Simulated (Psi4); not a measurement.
# SiH3S (SMILES [SiH2]S): U-r2SCAN/def2-QZVPPD (density fitting, sweep point 7), part 2 of 2

Psi4 1.11. Earlier steps stand in the parts before.

**3. The quartet**

File job.py:

```python
import psi4

psi4.set_memory('1600 MB')
psi4.set_num_threads(1)
psi4.set_output_file('h3ssi.out', False)

mol = psi4.geometry("""
0 4
Si    -0.096300    -0.694000    -0.309300
S      0.273100     1.406000    -0.294500
H     -0.094500    -1.256800     1.073000
H     -1.440300    -0.843200    -0.929900
H      1.407800     1.314300     0.419300
symmetry c1
""")

options = {'basis': 'def2-QZVPPD', 'reference': 'uks', 'puream': True, 'scf_type': 'df', 'dft_radial_points': 99, 'dft_spherical_points': 590, 'maxiter': 150}
psi4.set_options(options)

E, wfn = psi4.energy("r2scan", return_wfn=True)
print('E =', round(E, 9))
```

Started as:

```console
$ python job.py
```

h3ssi.out:

```text
Psi4 1.11 release

   => Loading Basis Set <=

    Name: DEF2-QZVPPD
    Role: ORBITAL
    Keyword: BASIS

         ---------------------------------------------------------
                                   SCF
                              UKS Reference
                        1 Threads,   1525 MiB Core
         ---------------------------------------------------------

  ==> Geometry <==

    Molecular point group: c1
    Full point group: C1

    Geometry (in Angstrom), charge = 0, multiplicity = 4:

       Center              X                  Y                   Z               Mass
    ------------   -----------------  -----------------  -----------------  -----------------
         SI          -0.190141016083    -1.086947836187    -0.031365265026    27.976926534650
         S            0.179258983917     1.013052163813    -0.016565265026    31.972071174400
         H           -0.188341016083    -1.649747836187     1.350934734974     1.007825032230
         H           -1.534141016083    -1.236147836187    -0.651965265026     1.007825032230
         H            1.313958983917     0.921352163813     0.697234734974     1.007825032230

  Running in c1 symmetry.

  Rotational constants: A =      2.97637  B =      0.22367  C =      0.21355 [cm^-1]
  Rotational constants: A =  89229.34911  B =   6705.57325  C =   6402.18573 [MHz]
  Nuclear repulsion =   80.927895414172028

  Charge       = 0
  Multiplicity = 4
  Electrons    = 33
  Nalpha       = 18
  Nbeta        = 15

  ==> Algorithm <==

  SCF Algorithm Type is DF.
  DIIS enabled.
  MOM disabled.
  Fractional occupation disabled.
  Guess Type is SAD.
  Energy threshold   = 1.00e-06
  Density threshold  = 1.00e-06
  Integral threshold = 1.00e-12

  ==> Primary Basis <==

  Basis Set: DEF2-QZVPPD
    Blend: DEF2-QZVPPD
    Number of shells: 82
    Number of basis functions: 254
    Number of Cartesian functions: 303
    Spherical Harmonics?: true
    Max angular momentum: 4

  ==> DFT Potential <==

   => LibXC <=

    Version 7.1.2

   => Composite Functional: R2SCAN <=

    r2SCAN Meta-GGA XC Functional  (0.1021/acs.jpclett.0c02405)

    Deriv               =              1
    GGA                 =           TRUE
    Meta                =           TRUE

    Exchange Hybrid     =          FALSE
    MP2 Hybrid          =          FALSE

   => Exchange Functionals <=

    1.0000   XC_MGGA_X_R2SCAN

   => Correlation Functionals <=

    1.0000   XC_MGGA_C_R2SCAN

   => LibXC Density Thresholds  <==

    XC_MGGA_C_R2SCAN:  1.00E-15
    XC_MGGA_X_R2SCAN:  1.00E-11

   => Molecular Quadrature <=

    Radial Scheme          =       TREUTLER
    Pruning Scheme         =           NONE
    Nuclear Scheme         =       TREUTLER

    Blocking Scheme        =         OCTREE
    BS radius alpha        =              1
    Pruning alpha          =              1
    Radial Points          =             99
    Spherical Points       =            590
    Total Points           =         283305
    Total Blocks           =           2116
    Max Points             =            256
    Max Functions          =            252
    Weights Tolerance      =       1.00E-15

   => Loading Basis Set <=

    Name: (DEF2-QZVPPD AUX)
    Role: JKFIT
    Keyword: DF_BASIS_SCF

  ==> Integral Setup <==

  DFHelper Memory: AOs need 0.159 GiB; user supplied 0.159 GiB.
  SCF_SUBTYPE=INCORE selected. In-core MEM_DF algorithm will be used.
  Using in-core AOs.

  ==> MemDFJK: Density-Fitted J/K Matrices <==

    J tasked:                   Yes
    K tasked:                    No
    wK tasked:                   No
    Memory [MiB]:               163
    Algorithm:                 Core
    Schwarz Cutoff:           1E-12
    Mask sparsity (%):       2.5761
    Fitting Condition:        1E-10

   => Auxiliary Basis Set <=

  Basis Set: (DEF2-QZVPPD AUX)
    Blend: DEF2-UNIVERSAL-JKFIT
    Number of shells: 94
    Number of basis functions: 310
    Number of Cartesian functions: 370
    Spherical Harmonics?: true
    Max angular momentum: 4

  Cached 20.0% of DFT collocation blocks in 0.795 [GiB].

  Minimum eigenvalue in the overlap matrix is 7.5393364350E-05.
  Reciprocal condition number of the overlap matrix is 8.4739945316E-06.
    Using symmetric orthogonalization.

  ==> Pre-Iterations <==

  SCF Guess: Superposition of Atomic Densities via on-the-fly atomic UHF (no occupation information).

   -------------------------
    Irrep   Nso     Nmo
   -------------------------
     A        254     254
   -------------------------
    Total     254     254
   -------------------------

  ==> Iterations <==

                           Total Energy        Delta E     RMS |[F,P]|

   @DF-UKS iter SAD:  -689.13319298233216   -6.89133e+02   0.00000e+00
   @DF-UKS iter   1:  -689.10756591067207    2.56271e-02   2.21619e-03 DIIS/ADIIS
   @DF-UKS iter   2:  -688.70103901048003    4.06527e-01   2.84634e-03 DIIS/ADIIS
   @DF-UKS iter   3:  -689.05960969890020   -3.58571e-01   1.80193e-03 DIIS/ADIIS
   @DF-UKS iter   4:  -689.23275688128047   -1.73147e-01   3.01830e-04 DIIS/ADIIS
   @DF-UKS iter   5:  -689.24077436216692   -8.01748e-03   1.81789e-04 DIIS/ADIIS
   @DF-UKS iter   6:  -689.24256947098479   -1.79511e-03   9.58753e-05 DIIS
   @DF-UKS iter   7:  -689.24307609328673   -5.06622e-04   8.46757e-05 DIIS
   @DF-UKS iter   8:  -689.24345740890590   -3.81316e-04   5.09183e-05 DIIS
   @DF-UKS iter   9:  -689.24360424338499   -1.46834e-04   2.45004e-05 DIIS
   @DF-UKS iter  10:  -689.24365205970537   -4.78163e-05   9.31341e-06 DIIS
   @DF-UKS iter  11:  -689.24365787890372   -5.81920e-06   3.64172e-06 DIIS
   @DF-UKS iter  12:  -689.24365905420996   -1.17531e-06   1.04980e-06 DIIS
   @DF-UKS iter  13:  -689.24365921434355   -1.60134e-07   6.08051e-07 DIIS
  Energy and wave function converged.

  ==> Post-Iterations <==

   Electrons on quadrature grid:
      Nalpha   =   18.0000012675 ; deviation = 1.268e-06
      Nbeta    =   15.0000000286 ; deviation = 2.857e-08
      Ntotal   =   33.0000012961 ; deviation = 1.296e-06

   @Spin Contamination Metric:   1.127274264E-02
   @S^2 Expected:                3.750000000E+00
   @S^2 Observed:                3.761272743E+00
   @S   Expected:                1.500000000E+00
   @S   Observed:                1.500000000E+00

    Orbital Energies [Eh]
    ---------------------

    Alpha Occupied:

       1A    -88.627183     2A    -65.872469     3A     -7.940791
       4A     -5.892669     5A     -5.881685     6A     -5.879589
       7A     -5.254409     8A     -3.599912     9A     -3.595708
      10A     -3.593099    11A     -0.788484    12A     -0.533347
      13A     -0.443988    14A     -0.381570    15A     -0.376579
      16A     -0.350300    17A     -0.234290    18A     -0.078711

    Alpha Virtual:

      19A     -0.056907    20A     -0.019222    21A     -0.009032
      22A      0.003151    23A      0.015494    24A      0.024213
      25A      0.028628    26A      0.045480    27A      0.051118
      28A      0.067366    29A      0.081407    30A      0.095030
      31A      0.102970    32A      0.110227    33A      0.118130
      34A      0.134639    35A      0.136033    36A      0.141771
      37A      0.146057    38A      0.163701    39A      0.183320
      40A      0.192165    41A      0.206325    42A      0.220689
      43A      0.228217    44A      0.248594    45A      0.253448
      46A      0.262089    47A      0.272630    48A      0.283726
      49A      0.297125    50A      0.301360    51A      0.309134
      52A      0.321329    53A      0.327965    54A      0.341789
      55A      0.353338    56A      0.363615    57A      0.369022
      58A      0.388036    59A      0.397960    60A      0.422488
      61A      0.427377    62A      0.434366    63A      0.472374
      64A      0.494511    65A      0.536749    66A      0.631620
      67A      0.634631    68A      0.649479    69A      0.664807
      70A      0.681257    71A      0.685373    72A      0.698720
      73A      0.736053    74A      0.741030    75A      0.763538
      76A      0.787126    77A      0.807224    78A      0.837285
      79A      0.855705    80A      0.871764    81A      0.893986
      82A      0.925541    83A      0.932798    84A      0.948464
      85A      0.957393    86A      0.972011    87A      1.004155
      88A      1.021742    89A      1.038545    90A      1.052873
      91A      1.066559    92A      1.079868    93A      1.105039
      94A      1.123447    95A      1.146512    96A      1.173826
      97A      1.186926    98A      1.241686    99A      1.270325
     100A      1.281291   101A      1.294428   102A      1.326160
     103A      1.338112   104A      1.393848   105A      1.477807
     106A      1.489894   107A      1.531039   108A      1.679863
     109A      1.782950   110A      1.809349   111A      1.818502
     112A      1.833719   113A      1.849431   114A      1.885293
     115A      1.957337   116A      1.968041   117A      1.978874
     118A      2.015102   119A      2.053509   120A      2.084266
     121A      2.090793   122A      2.116136   123A      2.151662
     124A      2.165845   125A      2.194494   126A      2.219619
     127A      2.260575   128A      2.309922   129A      2.323427
     130A      2.330603   131A      2.374962   132A      2.405030
     133A      2.433384   134A      2.464149   135A      2.509275
     136A      2.545016   137A      2.569765   138A      2.596198
     139A      2.627054   140A      2.652405   141A      2.721232
     142A      2.725899   143A      2.741066   144A      2.770623
     145A      2.776056   146A      2.809494   147A      2.813312
     148A      2.844978   149A      2.857126   150A      2.868990
     151A      2.889419   152A      2.942123   153A      2.967515
     154A      3.076207   155A      3.086829   156A      3.178833
     157A      3.206807   158A      3.232754   159A      3.257740
     160A      3.279074   161A      3.299653   162A      3.337950
     163A      3.381710   164A      3.397669   165A      3.432769
     166A      3.440867   167A      3.484023   168A      3.516053
     169A      3.530771   170A      3.593794   171A      3.617735
     172A      3.675650   173A      3.748043   174A      3.790517
     175A      3.843978   176A      3.940207   177A      3.955869
     178A      4.136060   179A      4.203931   180A      4.302770
     181A      4.479535   182A      4.540651   183A      4.876787
     184A      5.485299   185A      5.519558   186A      5.638679
     187A      5.663538   188A      5.857338   189A      6.001833
     190A      6.025490   191A      6.041593   192A      6.055299
     193A      6.073039   194A      6.117222   195A      6.260720
     196A      6.271337   197A      6.295837   198A      6.408752
     199A      6.459677   200A      6.469106   201A      6.551815
     202A      6.588420   203A      6.699915   204A      6.779069
     205A      6.836275   206A      6.864613   207A      6.918922
     208A      7.001432   209A      7.069896   210A      7.088662
     211A      7.111626   212A      7.150552   213A      7.545009
     214A      8.017795   215A      8.086011   216A      8.104225
     217A      8.184594   218A      8.222336   219A      8.235475
     220A      8.258438   221A      8.288113   222A      8.298437
     223A      8.330834   224A      8.367788   225A      8.439170
     226A      8.704326   227A      8.716119   228A      8.738586
     229A      8.815304   230A      8.838073   231A      8.855366
     232A      8.862949   233A      8.904463   234A      8.933859
     235A      8.987988   236A      9.057114   237A      9.111549
     238A      9.174450   239A      9.227783   240A      9.495294
     241A      9.527468   242A     10.773648   243A     11.610698
     244A     12.418782   245A     12.458489   246A     16.590998
     247A     24.710118   248A     28.657919   249A     28.909368
     250A     29.083235   251A     58.357354   252A     84.638726
     253A    316.439315   254A    451.737375

    Beta Occupied:

       1A    -88.618556     2A    -65.868425     3A     -7.935174
       4A     -5.875702     5A     -5.874824     6A     -5.873016
       7A     -5.251162     8A     -3.593319     9A     -3.589900
      10A     -3.589434    11A     -0.728565    12A     -0.501967
      13A     -0.409080    14A     -0.354897    15A     -0.340815

    Beta Virtual:

      16A     -0.258349    17A     -0.127482    18A     -0.024196
      19A     -0.008219    20A      0.012038    21A      0.018467
      22A      0.024534    23A      0.033043    24A      0.041460
      25A      0.046738    26A      0.082444    27A      0.090079
      28A      0.109584    29A      0.122135    30A      0.124840
      31A      0.138019    32A      0.142475    33A      0.154254
      34A      0.155724    35A      0.157573    36A      0.168387
      37A      0.180166    38A      0.195214    39A      0.229524
      40A      0.244233    41A      0.258374    42A      0.268059
      43A      0.276998    44A      0.296263    45A      0.301420
      46A      0.304206    47A      0.322258    48A      0.333058
      49A      0.340412    50A      0.351372    51A      0.362425
      52A      0.367096    53A      0.380678    54A      0.388336
      55A      0.392114    56A      0.411694    57A      0.422020
      58A      0.439352    59A      0.453737    60A      0.462372
      61A      0.485416    62A      0.497530    63A      0.510656
      64A      0.552081    65A      0.572336    66A      0.671759
      67A      0.680545    68A      0.690203    69A      0.710579
      70A      0.725364    71A      0.730759    72A      0.737972
      73A      0.768054    74A      0.797193    75A      0.818557
      76A      0.842063    77A      0.857929    78A      0.878209
      79A      0.909210    80A      0.922943    81A      0.938957
      82A      0.973272    83A      0.991568    84A      0.999551
      85A      1.017997    86A      1.020910    87A      1.052027
      88A      1.068477    89A      1.094429    90A      1.108135
      91A      1.111544    92A      1.143044    93A      1.149975
      94A      1.166813    95A      1.195314    96A      1.217013
      97A      1.243566    98A      1.288652    99A      1.308030
     100A      1.330923   101A      1.344126   102A      1.362133
     103A      1.377551   104A      1.438632   105A      1.513657
     106A      1.534661   107A      1.559258   108A      1.720694
     109A      1.801021   110A      1.836019   111A      1.843956
     112A      1.857736   113A      1.885795   114A      1.911456
     115A      1.986777   116A      1.991538   117A      2.007565
     118A      2.042217   119A      2.077218   120A      2.113516
     121A      2.121015   122A      2.144044   123A      2.174769
     124A      2.197828   125A      2.218892   126A      2.262338
     127A      2.292326   128A      2.348651   129A      2.364012
     130A      2.370692   131A      2.397508   132A      2.423757
     133A      2.454098   134A      2.486696   135A      2.521939
     136A      2.571034   137A      2.605237   138A      2.620973
     139A      2.659360   140A      2.686996   141A      2.747376
     142A      2.750299   143A      2.754505   144A      2.792550
     145A      2.830144   146A      2.832375   147A      2.849829
     148A      2.888525   149A      2.895849   150A      2.898804
     151A      2.922570   152A      2.985575   153A      3.012257
     154A      3.116961   155A      3.134595   156A      3.229949
     157A      3.249535   158A      3.278289   159A      3.299145
     160A      3.317672   161A      3.340332   162A      3.368814
     163A      3.400929   164A      3.418795   165A      3.437803
     166A      3.475082   167A      3.504398   168A      3.512452
     169A      3.556863   170A      3.613370   171A      3.623693
     172A      3.695835   173A      3.762183   174A      3.806333
     175A      3.884933   176A      3.974399   177A      3.985508
     178A      4.198622   179A      4.234161   180A      4.330411
     181A      4.516374   182A      4.565255   183A      4.878664
     184A      5.484938   185A      5.524302   186A      5.642648
     187A      5.670829   188A      5.858099   189A      5.959216
     190A      5.983237   191A      5.993141   192A      6.043082
     193A      6.084325   194A      6.128049   195A      6.219778
     196A      6.229922   197A      6.268168   198A      6.377974
     199A      6.424157   200A      6.435541   201A      6.565480
     202A      6.599985   203A      6.705296   204A      6.747596
     205A      6.808997   206A      6.841108   207A      6.885641
     208A      7.043297   209A      7.070212   210A      7.090622
     211A      7.100663   212A      7.148596   213A      7.567874
     214A      8.005030   215A      8.074000   216A      8.084758
     217A      8.164630   218A      8.220642   219A      8.262191
     220A      8.268870   221A      8.292570   222A      8.303272
     223A      8.319113   224A      8.336667   225A      8.466102
     226A      8.727607   227A      8.741165   228A      8.765429
     229A      8.790529   230A      8.817608   231A      8.854993
     232A      8.896503   233A      8.902322   234A      8.942024
     235A      8.999533   236A      9.064787   237A      9.097155
     238A      9.153487   239A      9.269196   240A      9.488495
     241A      9.500814   242A     10.787910   243A     11.611682
     244A     12.423204   245A     12.464813   246A     16.611906
     247A     24.727381   248A     28.690236   249A     28.921343
     250A     29.096279   251A     58.366549   252A     84.649870
     253A    316.442314   254A    451.738616

    Final Occupation by Irrep:
              A
    DOCC [    15 ]
    SOCC [     3 ]
    NA   [    18 ]
    NB   [    15 ]

  @DF-UKS Final Energy:  -689.24365921434355

   => Energetics <=

    Nuclear Repulsion Energy =             80.9278954141720277
    One-Electron Energy =               -1112.3534074590670571
    Two-Electron Energy =                 389.8006057007816025
    DFT Exchange-Correlation Energy =     -47.6187528702302032
    Empirical Dispersion Energy =           0.0000000000000000
    VV10 Nonlocal Energy =                  0.0000000000000000
    Total Energy =                       -689.2436592143435519

  UHF NO Occupations:
  HONO-2 :   16  A 1.0000000
  HONO-1 :   17  A 1.0000000
  HONO-0 :   18  A 1.0000000
  LUNO+0 :   19  A 0.0025403
  LUNO+1 :   20  A 0.0012451
  LUNO+2 :   21  A 0.0007984
  LUNO+3 :   22  A 0.0006709

Computation Completed

Properties will be evaluated at   0.000000,   0.000000,   0.000000 [a0]

Properties computed using the SCF density matrix

 Multipole Moments:

 ------------------------------------------------------------------------------------
     Multipole            Electronic (a.u.)      Nuclear  (a.u.)        Total (a.u.)
 ------------------------------------------------------------------------------------

 L = 1.  Multiply by 2.5417464519 to convert [e a0] to [Debye]
 Dipole X            :         -0.0662199           -0.3823928           -0.4486127
 Dipole Y            :          1.5345956           -1.8386631           -0.3040675
 Dipole Z            :         -1.5670806            1.3077779           -0.2593027
 Magnitude           :                                                    0.6007897

 ------------------------------------------------------------------------------------

	total time  =        297 seconds =       4.95 minutes
```

On the terminal:

```text
E = -689.243659214
```

Wall time 5 min (1 thread of Intel Xeon Platinum 8488C (Sapphire Rapids), shared host); peak memory 1.2 GiB.

**4. What came out**

The summary covers parts 1 to 2.

At U-r2SCAN/def2-QZVPPD (density fitting, sweep point 7):

| quantity | value |
| --- | --- |
| doublet: total energy | -689.45167 Eh |
| doublet: dipole moment | 0.83 D |
| doublet: HOMO energy (highest over α and β) | -5.29 eV |
| doublet: LUMO energy (lowest over α and β) | -3.01 eV |
| doublet: ⟨S²⟩ | 0.755 |
| quartet: total energy | -689.24366 Eh |
| quartet: dipole moment | 1.53 D |
| quartet: HOMO energy (highest over α and β) | -2.14 eV |
| quartet: ⟨S²⟩ | 3.761 |
| vertical energy of the quartet above the doublet | 5.660 eV |

In words: At this shape the quartet lies 5.66 eV (131 kcal/mol) above the doublet.
